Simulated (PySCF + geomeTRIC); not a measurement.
Species: C3H3N, SMILES `C=CC#N` (charge 0, multiplicity 1).

Task: Give a relaxed geometry from r2SCAN-D4/def2-TZVP (PySCF + geomeTRIC).

Result: the end point of this relaxation (outside a Z-matrix the atoms follow the SMILES, hydrogens last).
Cartesian coordinates (Å) in one orientation:
```xyz
7

C     -1.003    -0.300    -0.170
C      0.059     0.478     0.042
C      1.373    -0.037     0.201
N      2.451    -0.435     0.332
H     -1.989     0.133    -0.285
H     -0.911    -1.378    -0.232
H     -0.036     1.558     0.104
```
